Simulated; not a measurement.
# C2H7N: relaxing the atoms, batch in weak fields and harmonic vibrations, part 2 of 2

The task, for C2H7N: 6 runs in a chain (relaxing the atoms, batch in weak fields and harmonic vibrations).

DFT B3LYP, Gaussian basis def2-svp, and further levels as typed in the inputs. Earlier steps stand in the parts before.

### Step 6. Relaxing the atoms: B3LYP, Gaussian basis def2-tzvp

It takes the final geometry of step 2.

Input file input.yaml:

```yaml
relax:
  f_tol: 0.001
  max_steps: 200
crystal:
  periodic: [false, false, false]
  atoms:
    - { symbol: C, position_ang: [1.19989472, 0.18363057, 0.12835742] }
    - { symbol: "N", position_ang: [-0.00941818, 0.20618962, -0.66898885] }
    - { symbol: C, position_ang: [-1.21491787, -0.08789205, 0.07867043] }
    - { symbol: H, position_ang: [1.37573937, -0.76931407, 0.68008226] }
    - { symbol: H, position_ang: [1.16728931, 0.98876238, 0.88317099] }
    - { symbol: H, position_ang: [2.07834678, 0.37068831, -0.50963412] }
    - { symbol: H, position_ang: [0.07903466, -0.43682477, -1.45398611] }
    - { symbol: H, position_ang: [-1.19710315, -1.05860576, 0.62714351] }
    - { symbol: H, position_ang: [-2.08631724, -0.0975883, -0.59532587] }
    - { symbol: H, position_ang: [-1.39253842, 0.70093407, 0.83050033] }
basis:
  gaussian: { orbitals: def2-tzvp }
hamiltonian:
  xc: { name: B3LYP }
```

Started as:

```sh
$ dft run input.yaml --threads 4 --pin off --max-ram 6144MiB --backend cpu --events-out ev --progress --plain --runs-dir out
```

What it wrote, cut to the lines that bear on the results:

```text
Warning: RAYON_NUM_THREADS=4 ignored (pool sized by the plan → 4); use --threads N
[...]
Functional definition: B3LYP
[...]
823 factors; their error is unknown
[...]
mean field -3679.55238024 eV, -135.2210558835 hartree, gradient 1.8e-5 eV, S^2 0.000000; 0 other end points of the search recorded, 0 dependent functions left out
[...]
reference -3679.55262510 eV, -135.2210648819 hartree; 13, 13 occupied and 122, 122 virtual orbitals, 823 factors
relax step   1: F+E_penalty+E_count = -3679.55238024 eV  Δ(F+E_penalty+E_count) = +0.000e0 eV  max|allowed force component| = 4.411e-1 eV/Å  Δτ_max = 0.0000 Å  (27 SCF iters, accepted)
[...]
relax step   6: F+E_penalty+E_count = -3679.56684866 eV  Δ(F+E_penalty+E_count) = -4.211e-6 eV  max|allowed force component| = 1.156e-3 eV/Å  Δτ_max = 0.0006 Å  (32 SCF iters, accepted)
[...]
Total energy: -3679.56709166 eV, -135.2215965183 hartree
Atom 0 at     1.199234     0.182943     0.132514 Å, force    -0.000089     0.000119     0.000072 eV/Å
Atom 1 at    -0.010202     0.214052    -0.673835 Å, force     0.000026    -0.000189    -0.000215 eV/Å
Atom 2 at    -1.214290    -0.088435     0.082854 Å, force     0.000058     0.000136     0.000075 eV/Å
Atom 3 at     1.351911    -0.764935     0.675435 Å, force     0.000008    -0.000030    -0.000024 eV/Å
Atom 4 at     1.162173     0.983876     0.875316 Å, force     0.000047    -0.000030     0.000003 eV/Å
Atom 5 at     2.069750     0.359214    -0.500989 Å, force    -0.000024    -0.000018    -0.000025 eV/Å
Atom 6 at     0.078004    -0.428143    -1.451349 Å, force    -0.000014     0.000095     0.000163 eV/Å
Atom 7 at    -1.174673    -1.049025     0.623448 Å, force     0.000000    -0.000031    -0.000024 eV/Å
Atom 8 at    -2.075747    -0.106908    -0.586286 Å, force     0.000028    -0.000012    -0.000024 eV/Å
Atom 9 at    -1.386150     0.697341     0.822882 Å, force    -0.000040    -0.000040     0.000001 eV/Å
Dipole moment:     0.021557    -0.195642     0.021415 e Å
```

Wall time 13 s (4 threads of AMD EPYC 7R43 (Zen 3), shared host); peak memory 0.24 GiB.

The steps of the relaxation:

```
step  E - E(step 1) (eV)  largest force component (eV/Å)
   1              0.0000                          0.4411
   2             -0.0125                          0.2021
   3             -0.0144                          0.0349
   4             -0.0145                          0.0149
   5             -0.0145                          0.0080
   6             -0.0145                          0.0012
   7             -0.0145                          0.0002
```

Step 1 is the start.

Before: Bond lengths: C1–N2 1.449 Å, N2–C3 1.449 Å, C1–H4 1.115 Å, C1–H5 1.104 Å, C1–H6 1.102 Å, N2–H7 1.019 Å, C3–H8 1.115 Å, C3–H9 1.102 Å, C3–H10 1.104 Å. Angles (14 of 15 angles, heavy atoms first): C1–N2–C3 114.0°, C1–N2–H7 110.0°, C3–N2–H7 110.0°, N2–C1–H4 114.7°, N2–C1–H5 109.9°, N2–C1–H6 110.1°, N2–C3–H8 114.7°, N2–C3–H9 110.1°, N2–C3–H10 109.9°, H4–C1–H5 106.8°, H4–C1–H6 107.8°, H5–C1–H6 107.2°, H8–C3–H9 107.8°, H8–C3–H10 106.8°.

After: Bond lengths: C1–N2 1.454 Å, N2–C3 1.454 Å, C1–H4 1.103 Å, C1–H5 1.093 Å, C1–H6 1.091 Å, N2–H7 1.012 Å, C3–H8 1.103 Å, C3–H9 1.091 Å, C3–H10 1.093 Å. Angles (14 of 15 angles, heavy atoms first): C1–N2–C3 113.3°, C1–N2–H7 109.9°, C3–N2–H7 109.9°, N2–C1–H4 114.0°, N2–C1–H5 109.5°, N2–C1–H6 109.8°, N2–C3–H8 114.0°, N2–C3–H9 109.8°, N2–C3–H10 109.5°, H4–C1–H5 107.5°, H4–C1–H6 108.3°, H5–C1–H6 107.7°, H8–C3–H9 108.3°, H8–C3–H10 107.5°.

### Step 7. Batch in weak fields

It takes final geometries of earlier steps.

Input file input.yaml:

```yaml
hamiltonian:
  xc: { name: B3LYP }
batch:
  members: [f0p.yaml, f0m.yaml, f1p.yaml, f1m.yaml, f2p.yaml, f2m.yaml]
output:
  forces: true
scf:
  lower_state_search: "off"
# f0m.yaml, one of 6 members:
crystal:
  periodic: [false, false, false]
  atoms:
    - { symbol: C, position_ang: [1.19923399, 0.18294295, 0.13251429] }
    - { symbol: "N", position_ang: [-0.01020249, 0.21405171, -0.67383453] }
    - { symbol: C, position_ang: [-1.2142904, -0.08843484, 0.08285381] }
    - { symbol: H, position_ang: [1.35191104, -0.76493501, 0.67543455] }
    - { symbol: H, position_ang: [1.1621731, 0.98387629, 0.87531601] }
    - { symbol: H, position_ang: [2.0697504, 0.35921377, -0.50098876] }
    - { symbol: H, position_ang: [0.07800424, -0.42814325, -1.45134891] }
    - { symbol: H, position_ang: [-1.17467278, -1.04902541, 0.62344752] }
    - { symbol: H, position_ang: [-2.07574668, -0.10690763, -0.58628612] }
    - { symbol: H, position_ang: [-1.38615044, 0.69734143, 0.82288213] }
basis:
  gaussian:
    orbitals: def2-tzvp
    point_charges:
      - { charge: 2.500062, position_ang: [60.000001, -2.0e-06, -1.0e-06] }
      - { charge: -2.500062, position_ang: [-59.999999, -2.0e-06, -1.0e-06] }
```

What it wrote, cut to the lines that bear on the results:

```text
Warning: RAYON_NUM_THREADS=4 ignored (pool sized by the plan → 4); use --threads N
[...]
[... 1 set-up line as earlier in the session ...]
[...]
Member 1: Total energy: -3679.56674368 eV, -135.2215837304 hartree
Member 1: Atom 0 at     1.199234     0.182943     0.132514 Å, force    -0.008124    -0.000203    -0.004350 eV/Å
Member 1: Atom 1 at    -0.010202     0.214052    -0.673835 Å, force     0.012185     0.000303     0.000365 eV/Å
Member 1: Atom 2 at    -1.214290    -0.088435     0.082854 Å, force    -0.008043     0.000131     0.003977 eV/Å
Member 1: Atom 3 at     1.351911    -0.764935     0.675435 Å, force     0.000897    -0.001898     0.002385 eV/Å
Member 1: Atom 4 at     1.162173     0.983876     0.875316 Å, force    -0.000679    -0.000016     0.001041 eV/Å
Member 1: Atom 5 at     2.069750     0.359214    -0.500989 Å, force     0.002461     0.000410    -0.002267 eV/Å
[...]
Member 5: Atom 2 at    -1.214290    -0.088435     0.082854 Å, force     0.002896     0.002476    -0.006214 eV/Å
Member 5: Atom 3 at     1.351911    -0.764935     0.675435 Å, force     0.000641    -0.003115     0.001264 eV/Å
Member 5: Atom 4 at     1.162173     0.983876     0.875316 Å, force    -0.000332     0.002226     0.001078 eV/Å
Member 5: Atom 5 at     2.069750     0.359214    -0.500989 Å, force    -0.001213    -0.000679     0.000358 eV/Å
Member 5: Atom 6 at     0.078004    -0.428143    -1.451349 Å, force    -0.000412     0.004009    -0.002924 eV/Å
Member 5: Atom 7 at    -1.174673    -1.049025     0.623448 Å, force     0.000043    -0.003115     0.001163 eV/Å
Member 5: Atom 8 at    -2.075747    -0.106908    -0.586286 Å, force     0.001416    -0.000382     0.000504 eV/Å
Member 5: Atom 9 at    -1.386150     0.697341     0.822882 Å, force    -0.000242     0.002223     0.001027 eV/Å
Member 5: Dipole moment:     0.021526    -0.195564     0.014350 e Å
Member 5: Checks for a lower state left out: stability, starts, cluster_reference, orbital_swaps, neighbouring_geometries, increment
```

It took 6.3 s on 4 threads of AMD EPYC 7R43 (Zen 3), shared host; peak memory 0.63 GiB.

### Step 8. Harmonic vibrations

It takes the final geometry of step 7.

Changes to input.yaml since step 7:

```diff
@@ -1,10 +1 @@
-hamiltonian:
-  xc: { name: B3LYP }
-batch:
-  members: [f0p.yaml, f0m.yaml, f1p.yaml, f1m.yaml, f2p.yaml, f2m.yaml]
-output:
-  forces: true
-scf:
-  lower_state_search: "off"
-# f0m.yaml, one of 6 members:
 crystal:
@@ -23,6 +14,5 @@
 basis:
-  gaussian:
-    orbitals: def2-tzvp
-    point_charges:
-      - { charge: 2.500062, position_ang: [60.000001, -2.0e-06, -1.0e-06] }
-      - { charge: -2.500062, position_ang: [-59.999999, -2.0e-06, -1.0e-06] }
+  gaussian: { orbitals: def2-tzvp }
+hamiltonian:
+  xc: { name: B3LYP }
+phonons: {}
```

Started as:

```sh
$ dft run input.yaml --threads 4 --pin off --max-ram 6144MiB --backend cpu --events-out ev --progress --plain --runs-dir out
```

What it wrote, cut to the lines that bear on the results:

```text
Warning: RAYON_NUM_THREADS=4 ignored (pool sized by the plan → 4); use --threads N
[...]
[... 1 set-up line as earlier in the session ...]
[...]
823 factors; their error is unknown
[...]
mean field -3679.56684909 eV, -135.2215876042 hartree, gradient 1.9e-5 eV, S^2 0.000000; 0 other end points of the search recorded, 0 dependent functions left out
[...]
reference -3679.56709190 eV, -135.2215965272 hartree; 13, 13 occupied and 122, 122 virtual orbitals, 823 factors
[...]
823 factors; their error is unknown
mean field -3679.56669075 eV, -135.2215817853 hartree, gradient 1.9e-6 eV, S^2 0.000000; 0 other end points of the search recorded, 0 dependent functions left out
[...]
reference -3679.56693346 eV, -135.2215907047 hartree; 13, 13 occupied and 122, 122 virtual orbitals, 823 factors
[...]
823 factors; their error is unknown
[...]
Atom 2 at    -1.214290    -0.088435     0.082854 Å, force     0.000044     0.000121     0.000077 eV/Å
Atom 3 at     1.351911    -0.764935     0.675435 Å, force    -0.000002    -0.000024    -0.000026 eV/Å
Atom 4 at     1.162173     0.983876     0.875316 Å, force     0.000043    -0.000024     0.000000 eV/Å
Atom 5 at     2.069750     0.359214    -0.500989 Å, force    -0.000024    -0.000020    -0.000027 eV/Å
Atom 6 at     0.078004    -0.428143    -1.451349 Å, force    -0.000015     0.000104     0.000145 eV/Å
Atom 7 at    -1.174673    -1.049025     0.623448 Å, force     0.000009    -0.000023    -0.000025 eV/Å
Atom 8 at    -2.075747    -0.106908    -0.586286 Å, force     0.000029    -0.000014    -0.000025 eV/Å
Atom 9 at    -1.386150     0.697341     0.822882 Å, force    -0.000037    -0.000033    -0.000001 eV/Å
Dipole moment:     0.021557    -0.195641     0.021416 e Å
Vibrations: 231.66 260.65 382.98 764.09 939.91 1035.92 1100.53 1168.51 1185.56 1267.14 1443.50 1469.23 1476.05 1486.76 1493.79 1516.67 1517.40 2923.93 2928.09 3045.18 3045.31 3092.78 3093.31 3514.55 cm⁻¹, zero-point energy 2.503458 eV
```

Wall time 34 s (4 threads of AMD EPYC 7R43 (Zen 3), shared host); peak memory 0.23 GiB.

Harmonic frequencies from the force constants, with rigid motions projected out (i: imaginary):

```csv
mode,cm⁻¹,IR (km/mol)
1,232,0.1
2,261,2.6
3,383,6.3
4,764,119.2
5,940,3.2
6,1036,7.9
7,1101,0.0
8,1169,33.3
9,1186,7.9
10,1267,0.1
11,1444,1.9
12,1469,1.2
13,1476,6.0
14,1487,2.8
15,1494,11.1
16,1517,2.6
17,1518,13.1
18,2924,47.3
19,2928,163.9
20,3046,50.3
21,3046,24.9
22,3093,28.2
23,3094,34.5
24,3515,0.1
```

### Step 9. Summary of results

This closing draws on all 2 parts.

```
step                            level  energy above the lowest (eV)  charge  2S+1 typed  ⟨S²⟩  dipole (D)   time
   2   B3LYP, Gaussian basis def2-svp                         0.000       0           1  0.00        0.88  9.3 s
   4   B3LYP, Gaussian basis def2-svp                         0.000       0           1  0.00        0.88   26 s
   6  B3LYP, Gaussian basis def2-tzvp                         0.000       0           1  0.00        0.95   13 s
   8  B3LYP, Gaussian basis def2-tzvp                         0.000       0           1  0.00        0.95   34 s
```

Energies compare only among runs of one formula, size, charge, level and basis; each such set counts from its lowest member.

```
                     quantity             value
 mean polarisability (step 3)           4.67 Å³
harmonic frequencies (step 4)  241 to 3528 cm⁻¹
   zero-point energy (step 4)          2.498 eV
 mean polarisability (step 7)           5.28 Å³
harmonic frequencies (step 8)  232 to 3515 cm⁻¹
   zero-point energy (step 8)          2.504 eV
```

What this shows: In step 4 all modes are real: a minimum. In step 8 all modes are real: a minimum.
